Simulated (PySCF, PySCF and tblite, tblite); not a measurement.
# C5H8O: conformers and averaged spectra, part 2 of 3

PySCF and tblite. Atoms count from 0. Earlier steps stand in the parts before.

## 9. Single-point energy, conformer 2: B3LYP/def2-TZVP in chloroform

What the job is given:

```
{"job": {"xc": "B3LYP", "basis": "def2-TZVP", "solvent": "chloroform", "kind": "sp"}, "charge": 0, "multiplicity": 1}
C      2.295145     0.708874    -0.143959
C      1.466405     0.129155    -1.017860
C      0.049553    -0.242529    -0.758633
O     -0.597087    -0.768093    -1.639273
C     -0.550700     0.044000     0.602659
C     -1.998581    -0.390208     0.712767
H      1.983072     0.967681     0.872015
H      3.326612     0.948796    -0.414999
H      1.799539    -0.121074    -2.030265
H      0.073901    -0.457743     1.361967
H     -0.439493     1.123572     0.805526
H     -2.404584    -0.156065     1.707305
H     -2.619136     0.110976    -0.043844
H     -2.097707    -1.471789     0.542305
```

What it wrote:

```text
coarse grid: 11480 points
cycle   1  E = -270.5250662938  dE =  6.125e-01  |g| = 8.632e-01  |ddm| = 2.751e+00
cycle   2  E = -270.0932352134  dE =  4.318e-01  |g| = 1.714e+00  |ddm| = 5.654e+00
cycle   3  E = -270.6609191048  dE = -5.677e-01  |g| = 2.163e-01  |ddm| = 5.003e+00
cycle   4  E = -270.6712138120  dE = -1.029e-02  |g| = 6.401e-02  |ddm| = 1.753e-01
cycle   5  E = -270.6721327947  dE = -9.190e-04  |g| = 1.388e-02  |ddm| = 5.188e-02
cycle   6  E = -270.6721713915  dE = -3.860e-05  |g| = 5.899e-03  |ddm| = 1.524e-02
cycle   7  E = -270.6721793902  dE = -7.999e-06  |g| = 1.679e-03  |ddm| = 7.140e-03
final grid: 110224 points
cycle   8  E = -270.6659426955  dE = -7.038e-05  |g| = 7.588e-03  |ddm| = 8.988e-02
cycle   9  E = -270.6659245912  dE =  1.810e-05  |g| = 1.211e-02  |ddm| = 1.276e-02
cycle  10  E = -270.6659547714  dE = -3.018e-05  |g| = 2.491e-03  |ddm| = 9.880e-03
cycle  11  E = -270.6659558934  dE = -1.122e-06  |g| = 2.617e-04  |ddm| = 2.774e-03
cycle  12  E = -270.6659559040  dE = -1.060e-08  |g| = 1.420e-04  |ddm| = 3.191e-04
cycle  13  E = -270.6659559087  dE = -4.670e-09  |g| = 4.481e-05  |ddm| = 1.085e-04
cycle  14  E = -270.6659559091  dE = -4.752e-10  |g| = 1.158e-05  |ddm| = 5.254e-05
converged SCF energy = -270.6659559091
```

It took 13 s on 1 thread of Arm Neoverse V1, shared host; peak memory 0.91 GiB.

In short: HOMO -7.16 eV, LUMO -1.83 eV; dipole 4.03 D.

## 10. Shieldings, conformer 3: PBE0/pcSseg-1 in chloroform

What the job is given:

```
{"job": {"xc": "PBE0", "basis": "pcSseg-1", "solvent": "chloroform", "kind": "nmr", "pop": false}, "charge": 0, "multiplicity": 1}
C      1.990145     0.359674     0.281928
C      1.387905     0.027916    -0.864386
C      0.035896    -0.578732    -0.996082
O     -0.360739    -0.907811    -2.094114
C     -0.837824    -0.736427     0.231902
C     -1.556705     0.564340     0.587841
H      1.510489     0.212855     1.253695
H      2.994488     0.792083     0.290606
H      1.889071     0.176699    -1.826146
H     -1.570847    -1.519356    -0.011055
H     -0.240984    -1.089488     1.088028
H     -2.172699     0.911023    -0.255648
H     -2.221262     0.418488     1.452503
H     -0.847612     1.368264     0.838761
```

What it wrote:

```text
coarse grid: 11480 points
cycle   1  E = -270.0364960952  dE =  6.308e-01  |g| = 7.620e-01  |ddm| = 3.235e+00
cycle   2  E = -269.7600960950  dE =  2.764e-01  |g| = 1.427e+00  |ddm| = 1.975e+00
cycle   3  E = -270.1472628442  dE = -3.872e-01  |g| = 1.510e-01  |ddm| = 1.491e+00
cycle   4  E = -270.1524943992  dE = -5.232e-03  |g| = 4.566e-02  |ddm| = 1.470e-01
cycle   5  E = -270.1529687761  dE = -4.744e-04  |g| = 9.392e-03  |ddm| = 4.032e-02
cycle   6  E = -270.1529884182  dE = -1.964e-05  |g| = 2.936e-03  |ddm| = 8.869e-03
cycle   7  E = -270.1529900910  dE = -1.673e-06  |g| = 1.038e-03  |ddm| = 3.212e-03
final grid: 110224 points
cycle   8  E = -270.2003067365  dE = -1.577e-05  |g| = 1.198e-02  |ddm| = 2.474e-02
cycle   9  E = -270.2002400440  dE =  6.669e-05  |g| = 2.228e-02  |ddm| = 2.472e-02
cycle  10  E = -270.2003357566  dE = -9.571e-05  |g| = 1.977e-03  |ddm| = 1.702e-02
cycle  11  E = -270.2003365838  dE = -8.271e-07  |g| = 1.768e-04  |ddm| = 1.457e-03
cycle  12  E = -270.2003365901  dE = -6.373e-09  |g| = 7.282e-05  |ddm| = 2.060e-04
cycle  13  E = -270.2003365913  dE = -1.213e-09  |g| = 2.043e-05  |ddm| = 6.312e-05
cycle  14  E = -270.2003365914  dE = -8.504e-11  |g| = 9.102e-06  |ddm| = 2.111e-05
converged SCF energy = -270.2003365914

GIAO shielding tensors (ppm)
atom      isotropic    diamagn.    paramagn.     s11        s22        s33       span
  0 C       42.940     257.884    -214.944    -82.583     44.420    166.983    249.567
  1 C       39.865     256.409    -216.544    -65.671     53.891    131.374    197.045
  2 C      -25.441     250.040    -275.481   -110.673    -64.014     98.364    209.037
  3 O     -320.507     401.838    -722.345   -901.600   -376.889    316.967   1218.567
  4 C      150.231     251.066    -100.835    128.986    147.849    173.858     44.872
  5 C      169.578     247.388     -77.810    160.252    164.047    184.436     24.183
  6 H       24.644      32.361      -7.717     21.581     24.231     28.118      6.537
  7 H       24.598      27.856      -3.258     22.404     24.312     27.078      4.674
  8 H       25.088      30.348      -5.260     23.296     23.834     28.135      4.839
  9 H       29.308      30.426      -1.118     26.093     27.620     34.212      8.119
 10 H       28.195      31.881      -3.686     25.297     27.716     31.571      6.274
 11 H       30.100      29.452       0.649     25.995     28.323     35.983      9.988
 12 H       29.901      28.488       1.412     26.232     26.858     36.613     10.381
 13 H       30.012      30.735      -0.723     25.590     29.575     34.871      9.281
```

Wall time 12 s (1 thread of Arm Neoverse V1, shared host); peak memory 0.81 GiB.

Key values: HOMO -7.37 eV, LUMO -1.65 eV; dipole 4.06 D.

## 11. Single-point energy, conformer 3: B3LYP/def2-TZVP in chloroform

The job, as its differences from that of step 10:

```diff
@@ -1,2 +1,2 @@
-{"job": {"xc": "PBE0", "basis": "pcSseg-1", "solvent": "chloroform", "kind": "nmr", "pop": false}, "charge": 0, "multiplicity": 1}
+{"job": {"xc": "B3LYP", "basis": "def2-TZVP", "solvent": "chloroform", "kind": "sp"}, "charge": 0, "multiplicity": 1}
 C      1.990145     0.359674     0.281928
```

What it wrote:

```text
coarse grid: 11480 points
cycle   1  E = -270.5263471303  dE =  5.976e-01  |g| = 8.565e-01  |ddm| = 2.742e+00
cycle   2  E = -270.1080466676  dE =  4.183e-01  |g| = 1.696e+00  |ddm| = 4.810e+00
cycle   3  E = -270.6583970749  dE = -5.504e-01  |g| = 2.193e-01  |ddm| = 4.184e+00
cycle   4  E = -270.6690040028  dE = -1.061e-02  |g| = 6.598e-02  |ddm| = 1.817e-01
cycle   5  E = -270.6699920427  dE = -9.880e-04  |g| = 1.408e-02  |ddm| = 5.163e-02
cycle   6  E = -270.6700335187  dE = -4.148e-05  |g| = 5.498e-03  |ddm| = 1.524e-02
cycle   7  E = -270.6700402117  dE = -6.693e-06  |g| = 1.817e-03  |ddm| = 6.615e-03
final grid: 110224 points
cycle   8  E = -270.6642300574  dE = -5.627e-05  |g| = 7.336e-03  |ddm| = 7.427e-02
cycle   9  E = -270.6642104721  dE =  1.959e-05  |g| = 1.219e-02  |ddm| = 1.196e-02
cycle  10  E = -270.6642414013  dE = -3.093e-05  |g| = 2.343e-03  |ddm| = 9.240e-03
cycle  11  E = -270.6642423773  dE = -9.759e-07  |g| = 3.214e-04  |ddm| = 2.476e-03
cycle  12  E = -270.6642423951  dE = -1.788e-08  |g| = 1.541e-04  |ddm| = 3.407e-04
cycle  13  E = -270.6642424004  dE = -5.227e-09  |g| = 5.433e-05  |ddm| = 1.286e-04
cycle  14  E = -270.6642424011  dE = -7.282e-10  |g| = 1.069e-05  |ddm| = 5.527e-05
converged SCF energy = -270.6642424011
```

It took 13 s on 1 thread of Arm Neoverse V1, shared host; peak memory 0.91 GiB.

Key values: HOMO -7.11 eV, LUMO -1.87 eV; dipole 4.13 D.

## 12. Couplings, conformer 1: B3LYP/pcJ-1

What the job is given:

```
{"job": {"xc": "B3LYP", "basis": "pcJ-1", "kind": "j"}, "charge": 0, "multiplicity": 1}
C     -2.718486    -0.417869    -0.195955
C     -1.463462    -0.832880    -0.007643
C     -0.314585     0.108664    -0.160541
O     -0.478312     1.272813    -0.452853
C      1.060067    -0.475441     0.071107
C      2.183578     0.522272    -0.113864
H     -2.899758     0.627614    -0.464415
H     -3.575221    -1.087547    -0.090879
H     -1.242767    -1.871085     0.261370
H      1.063505    -0.912300     1.087080
H      1.167733    -1.344128    -0.604432
H      2.068626     1.372497     0.573768
H      3.162703     0.056214     0.068037
H      2.177578     0.933535    -1.133641
```

What it wrote:

```text
coarse grid: 11480 points
cycle   1  E = -270.3562732610  dE =  6.036e-01  |g| = 8.734e-01  |ddm| = 2.999e+00
cycle   2  E = -269.8055273588  dE =  5.507e-01  |g| = 1.873e+00  |ddm| = 2.913e+00
cycle   3  E = -270.4973844302  dE = -6.919e-01  |g| = 2.233e-01  |ddm| = 2.375e+00
cycle   4  E = -270.5081842816  dE = -1.080e-02  |g| = 7.853e-02  |ddm| = 2.291e-01
cycle   5  E = -270.5095590629  dE = -1.375e-03  |g| = 1.483e-02  |ddm| = 6.043e-02
cycle   6  E = -270.5095995299  dE = -4.047e-05  |g| = 6.859e-03  |ddm| = 1.382e-02
cycle   7  E = -270.5096100761  dE = -1.055e-05  |g| = 2.247e-03  |ddm| = 5.777e-03
cycle   8  E = -270.5096112443  dE = -1.168e-06  |g| = 5.709e-04  |ddm| = 2.386e-03
final grid: 110224 points
cycle   9  E = -270.5687463486  dE = -1.257e-04  |g| = 6.681e-03  |ddm| = 2.261e-02
cycle  10  E = -270.5687320216  dE =  1.433e-05  |g| = 1.067e-02  |ddm| = 1.180e-02
cycle  11  E = -270.5687544113  dE = -2.239e-05  |g| = 2.568e-03  |ddm| = 9.216e-03
cycle  12  E = -270.5687555871  dE = -1.176e-06  |g| = 5.048e-04  |ddm| = 2.380e-03
cycle  13  E = -270.5687556378  dE = -5.075e-08  |g| = 1.148e-04  |ddm| = 3.505e-04
cycle  14  E = -270.5687556409  dE = -3.126e-09  |g| = 2.647e-05  |ddm| = 1.147e-04
cycle  15  E = -270.5687556411  dE = -1.106e-10  |g| = 1.617e-05  |ddm| = 2.908e-05
converged SCF energy = -270.5687556411

Indirect spin-spin couplings (Hz)
  i      j    bonds     total        FC       PSO       DSO        SD
  0 C    1 C    1     75.290    85.337   -10.194     0.147         -
  0 C    2 C    2     -0.032    -0.796     0.773    -0.009         -
  0 C    3 O    3     -3.167    -2.229    -0.947     0.009         -
  0 C    4 C    3      1.953     1.642     0.385    -0.074         -
  0 C    5 C    4      0.941     0.930     0.073    -0.062         -
  0 C    6 H    1    172.013   171.560    -0.122     0.575         -
  0 C    7 H    1    169.814   169.294     0.016     0.503         -
  0 C    8 H    2      0.020     1.811    -1.259    -0.533         -
  0 C    9 H    4      0.302     0.303     0.245    -0.246         -
  0 C   10 H    4      0.327     0.325     0.246    -0.244         -
  0 C   12 H    5      0.319     0.350     0.225    -0.256         -
  1 C    2 C    1     54.389    56.295    -2.195     0.288         -
  1 C    3 O    2     -2.410    -1.975    -0.469     0.033         -
  1 C    4 C    2     17.779    17.932    -0.174     0.021         -
  1 C    5 C    3      1.808     1.805     0.063    -0.060         -
  1 C    6 H    2     -3.674    -1.623    -1.628    -0.423         -
  1 C    7 H    2      0.321     2.103    -1.276    -0.506         -
  1 C    8 H    1    163.765   162.699     0.233     0.833         -
  1 C    9 H    3      0.024     0.037    -0.122     0.109         -
  1 C   10 H    3      0.108     0.118    -0.126     0.115         -
  1 C   11 H    4     -0.412    -0.384     0.192    -0.220         -
  1 C   12 H    4      0.369     0.366     0.262    -0.260         -
  1 C   13 H    4     -0.415    -0.387     0.189    -0.217         -
  2 C    3 O    1     33.963    14.163    19.885    -0.085         -
  2 C    4 C    1     43.773    45.661    -2.171     0.283         -
  2 C    5 C    2     -1.735    -1.575    -0.184     0.024         -
  2 C    6 H    3      7.168     7.340    -0.228     0.056         -
  2 C    7 H    3     11.420    11.401     0.425    -0.406         -
  2 C    8 H    2      8.033     8.476    -0.380    -0.063         -
  2 C    9 H    2     -5.453    -5.350    -0.231     0.129         -
  2 C   10 H    2     -5.331    -5.215    -0.243     0.126         -
  2 C   11 H    3      2.129     2.319    -0.237     0.047         -
  2 C   12 H    3     10.913    10.960     0.311    -0.358         -
  2 C   13 H    3      2.103     2.283    -0.227     0.047         -
  3 O    4 C    2     -0.588    -2.762     2.141     0.032         -
  3 O    5 C    3     -1.730    -1.881     0.155    -0.005         -
  3 O    6 H    4      0.180     0.455    -0.116    -0.159         -
  3 O    8 H    3     -1.640    -2.129     0.153     0.336         -
  3 O    9 H    3     -1.751    -2.213     0.204     0.258         -
  3 O   10 H    3     -1.747    -2.230     0.222     0.262         -
  3 O   12 H    4     -0.685    -0.754    -0.140     0.209         -
  4 C    5 C    1     40.331    40.565    -0.418     0.183         -
  4 C    7 H    4      0.770     0.699     0.349    -0.278         -
  4 C    8 H    3      0.159     0.093    -0.071     0.138         -
  4 C    9 H    1    127.962   126.000     1.082     0.880         -
  4 C   10 H    1    128.206   126.249     1.076     0.880         -
  4 C   11 H    2     -4.613    -4.671     0.210    -0.152         -
  4 C   12 H    2     -2.129    -2.131     0.188    -0.186         -
  4 C   13 H    2     -4.575    -4.630     0.207    -0.152         -
  5 C    7 H    5      0.225     0.239     0.227    -0.242         -
  5 C    8 H    4      0.486     0.502     0.213    -0.230         -
  5 C    9 H    2     -3.036    -3.048     0.233    -0.221         -
  5 C   10 H    2     -2.954    -2.965     0.233    -0.222         -
  5 C   11 H    1    135.728   134.003     1.088     0.637         -
  5 C   12 H    1    132.451   130.594     1.269     0.587         -
  5 C   13 H    1    135.564   133.833     1.094     0.637         -
  6 H    7 H    2      3.050     2.901     3.653    -3.504         -
  6 H    8 H    3     18.161    18.721     2.607    -3.167         -
  6 H    9 H    5     -0.237    -0.146     0.975    -1.066         -
  6 H   10 H    5     -0.236    -0.146     0.976    -1.066         -
  7 H    8 H    3     10.967    11.393     0.280    -0.706         -
  7 H    9 H    5     -0.253    -0.186     0.771    -0.838         -
  7 H   10 H    5     -0.248    -0.182     0.765    -0.831         -
  7 H   12 H    6      0.225     0.289     0.815    -0.879         -
  8 H    9 H    4      0.240     0.186    -1.008     1.062         -
  8 H   10 H    4      0.237     0.180    -1.048     1.106         -
  9 H   10 H    2    -22.437   -22.643     1.951    -1.745         -
  9 H   11 H    3      3.848     3.944     0.452    -0.549         -
  9 H   12 H    3      3.865     3.971     0.423    -0.530         -
  9 H   13 H    3     16.045    16.126     2.707    -2.788         -
 10 H   11 H    3     16.086    16.166     2.707    -2.788         -
 10 H   12 H    3      3.769     3.875     0.431    -0.537         -
 10 H   13 H    3      3.892     3.989     0.446    -0.543         -
 11 H   12 H    2    -13.538   -13.615     2.685    -2.609         -
 11 H   13 H    2    -15.455   -15.555     2.396    -2.296         -
 12 H   13 H    2    -13.549   -13.625     2.684    -2.607         -
```

It took 33 s on 1 thread of Arm Neoverse V1, shared host; peak memory 1.1 GiB.

In short: HOMO -7.07 eV, LUMO -1.79 eV; dipole 2.66 D.

## 13. Couplings, conformer 2: B3LYP/pcJ-1

What the job is given:

```
{"job": {"xc": "B3LYP", "basis": "pcJ-1", "kind": "j"}, "charge": 0, "multiplicity": 1}
C      2.295145     0.708874    -0.143959
C      1.466405     0.129155    -1.017860
C      0.049553    -0.242529    -0.758633
O     -0.597087    -0.768093    -1.639273
C     -0.550700     0.044000     0.602659
C     -1.998581    -0.390208     0.712767
H      1.983072     0.967681     0.872015
H      3.326612     0.948796    -0.414999
H      1.799539    -0.121074    -2.030265
H      0.073901    -0.457743     1.361967
H     -0.439493     1.123572     0.805526
H     -2.404584    -0.156065     1.707305
H     -2.619136     0.110976    -0.043844
H     -2.097707    -1.471789     0.542305
```

What it wrote:

```text
coarse grid: 11480 points
cycle   1  E = -270.3554327796  dE =  6.023e-01  |g| = 8.675e-01  |ddm| = 3.026e+00
cycle   2  E = -269.8207775522  dE =  5.347e-01  |g| = 1.840e+00  |ddm| = 2.891e+00
cycle   3  E = -270.4949531143  dE = -6.742e-01  |g| = 2.288e-01  |ddm| = 2.377e+00
cycle   4  E = -270.5063528573  dE = -1.140e-02  |g| = 8.215e-02  |ddm| = 2.339e-01
cycle   5  E = -270.5077836542  dE = -1.431e-03  |g| = 2.377e-02  |ddm| = 6.866e-02
cycle   6  E = -270.5079016197  dE = -1.180e-04  |g| = 9.210e-03  |ddm| = 2.320e-02
cycle   7  E = -270.5079226498  dE = -2.103e-05  |g| = 2.115e-03  |ddm| = 7.976e-03
cycle   8  E = -270.5079235557  dE = -9.059e-07  |g| = 5.663e-04  |ddm| = 2.112e-03
final grid: 110224 points
cycle   9  E = -270.5678440695  dE = -1.370e-04  |g| = 7.102e-03  |ddm| = 3.017e-02
cycle  10  E = -270.5678269758  dE =  1.709e-05  |g| = 1.145e-02  |ddm| = 1.254e-02
cycle  11  E = -270.5678533136  dE = -2.634e-05  |g| = 2.761e-03  |ddm| = 9.991e-03
cycle  12  E = -270.5678547161  dE = -1.402e-06  |g| = 5.266e-04  |ddm| = 2.547e-03
cycle  13  E = -270.5678547707  dE = -5.462e-08  |g| = 1.159e-04  |ddm| = 3.588e-04
cycle  14  E = -270.5678547740  dE = -3.282e-09  |g| = 2.940e-05  |ddm| = 1.254e-04
cycle  15  E = -270.5678547741  dE = -1.358e-10  |g| = 1.662e-05  |ddm| = 2.967e-05
converged SCF energy = -270.5678547741

Indirect spin-spin couplings (Hz)
  i      j    bonds     total        FC       PSO       DSO        SD
  0 C    1 C    1     71.465    81.646   -10.327     0.145         -
  0 C    2 C    2      2.089     1.573     0.521    -0.005         -
  0 C    3 O    3     -3.725    -1.991    -1.796     0.062         -
  0 C    4 C    3     -0.440    -0.433    -0.024     0.016         -
  0 C    5 C    4      0.707     0.733     0.026    -0.052         -
  0 C    6 H    1    165.224   164.537     0.114     0.573         -
  0 C    7 H    1    170.735   170.093     0.137     0.505         -
  0 C    8 H    2      0.406     2.135    -1.201    -0.527         -
  0 C    9 H    4      0.780     0.887    -0.253     0.147         -
  0 C   10 H    4      0.785     0.892    -0.254     0.148         -
  1 C    2 C    1     54.910    56.924    -2.300     0.287         -
  1 C    3 O    2     -5.578    -4.561    -1.045     0.028         -
  1 C    4 C    2     15.995    16.173    -0.186     0.008         -
  1 C    5 C    3      0.910     0.901     0.073    -0.064         -
  1 C    6 H    2     -2.077    -0.155    -1.457    -0.465         -
  1 C    7 H    2     -1.101     0.718    -1.329    -0.490         -
  1 C    8 H    1    168.597   167.836    -0.076     0.837         -
  1 C    9 H    3     -0.734    -0.604    -0.161     0.032         -
  1 C   10 H    3     -0.740    -0.610    -0.162     0.032         -
  1 C   11 H    4      0.752     0.768     0.268    -0.284         -
  1 C   12 H    4     -0.354    -0.327     0.198    -0.225         -
  1 C   13 H    4     -0.351    -0.324     0.198    -0.225         -
  2 C    3 O    1     33.802    13.176    20.707    -0.081         -
  2 C    4 C    1     43.135    44.891    -2.044     0.287         -
  2 C    5 C    2     -1.604    -1.454    -0.176     0.026         -
  2 C    6 H    3      7.035     7.129    -0.207     0.114         -
  2 C    7 H    3     13.263    13.301     0.332    -0.370         -
  2 C    8 H    2      0.931     1.388    -0.386    -0.070         -
  2 C    9 H    2     -5.440    -5.338    -0.236     0.134         -
  2 C   10 H    2     -5.360    -5.253    -0.238     0.132         -
  2 C   11 H    3     10.868    10.916     0.311    -0.358         -
  2 C   12 H    3      2.123     2.311    -0.238     0.050         -
  2 C   13 H    3      1.917     2.102    -0.229     0.044         -
  3 O    4 C    2     -0.788    -2.605     1.785     0.032         -
  3 O    5 C    3     -1.887    -2.042     0.160    -0.005         -
  3 O    6 H    4      0.580     0.612    -0.242     0.210         -
  3 O    7 H    4      0.251     0.319    -0.276     0.208         -
  3 O    8 H    3     -1.528    -1.630     0.091     0.011         -
  3 O    9 H    3     -1.547    -2.071     0.266     0.257         -
  3 O   10 H    3     -1.563    -2.094     0.273     0.258         -
  3 O   11 H    4     -0.784    -0.862    -0.134     0.212         -
  4 C    5 C    1     40.349    40.525    -0.362     0.185         -
  4 C    6 H    4      0.242     0.158    -0.236     0.321         -
  4 C    7 H    4     -0.378    -0.370     0.278    -0.286         -
  4 C    8 H    3      2.997     3.030     0.392    -0.425         -
  4 C    9 H    1    128.537   126.562     1.069     0.906         -
  4 C   10 H    1    128.775   126.804     1.066     0.905         -
  4 C   11 H    2     -1.759    -1.765     0.182    -0.175         -
  4 C   12 H    2     -4.628    -4.693     0.212    -0.147         -
  4 C   13 H    2     -4.645    -4.705     0.206    -0.146         -
  5 C    8 H    4      0.832     0.853     0.295    -0.315         -
  5 C    9 H    2     -3.410    -3.425     0.217    -0.202         -
  5 C   10 H    2     -3.332    -3.347     0.219    -0.204         -
  5 C   11 H    1    132.296   130.444     1.260     0.591         -
  5 C   12 H    1    136.171   134.462     1.067     0.642         -
  5 C   13 H    1    135.927   134.211     1.075     0.641         -
  6 H    7 H    2      0.823     0.645     3.541    -3.362         -
  6 H    8 H    3     20.138    20.660     2.614    -3.135         -
  7 H    8 H    3     12.615    13.022     0.237    -0.645         -
  8 H    9 H    4     -0.395    -0.298     1.417    -1.515         -
  8 H   10 H    4     -0.394    -0.296     1.418    -1.516         -
  8 H   11 H    5      0.709     0.781     1.219    -1.291         -
  9 H   10 H    2    -21.291   -21.497     1.911    -1.705         -
  9 H   11 H    3      3.733     3.835     0.390    -0.492         -
  9 H   12 H    3     16.349    16.425     2.686    -2.762         -
  9 H   13 H    3      4.271     4.361     0.375    -0.465         -
 10 H   11 H    3      4.052     4.152     0.353    -0.453         -
 10 H   12 H    3      3.885     3.977     0.431    -0.523         -
 10 H   13 H    3     16.322    16.398     2.684    -2.760         -
 11 H   12 H    2    -13.477   -13.552     2.670    -2.594         -
 11 H   13 H    2    -13.497   -13.572     2.670    -2.594         -
 12 H   13 H    2    -15.324   -15.422     2.387    -2.288         -
```

Wall time 34 s (1 thread of Arm Neoverse V1, shared host); peak memory 1.1 GiB.

In short: HOMO -7.09 eV, LUMO -1.88 eV; dipole 3.12 D.

(Continued in part 3 of 3.)
